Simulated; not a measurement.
input.yaml

```yaml
crystal:
  periodic: [false, false, false]
  atoms:
    - { symbol: C, position_ang: [-0.348276, 0.878553, -0.124799] }
    - { symbol: C, position_ang: [-0.13435, -0.595461, -0.278729] }
    - { symbol: O, position_ang: [0.753385, -1.323215, 0.808755] }
    - { symbol: H, position_ang: [-0.460422, 0.236356, -1.287335] }
    - { symbol: H, position_ang: [0.518945, 1.496298, -0.409129] }
    - { symbol: H, position_ang: [-0.869352, 1.341443, 0.753847] }
    - { symbol: H, position_ang: [-1.08137, -1.137232, -0.140881] }
    - { symbol: H, position_ang: [1.621448, -0.896741, 0.678273] }
total_charge: -1
magnetization:
  spin_polarized: true
basis:
  gaussian: { orbitals: "6-31G" }
hamiltonian:
  xc: r2scanh
  dispersion: d4
md:
  timestep: 0.5
  n_steps: 200
  ensemble: nve
  temperature: 100.0
  initial_velocities: maxwell_boltzmann
  seed: 12671
```

Run as:

```bash
$ dft run input.yaml --threads 1 --pin off --max-ram 2048MiB --backend cpu --events-out ev --progress --plain --runs-dir out
```

Hardware: 1 thread of Arm Neoverse V1 (shared host).

Q: Roughly how long does this run take, and how much memory?

A: 10 min, with a peak of 0.14 GiB, for 201 ionic steps.
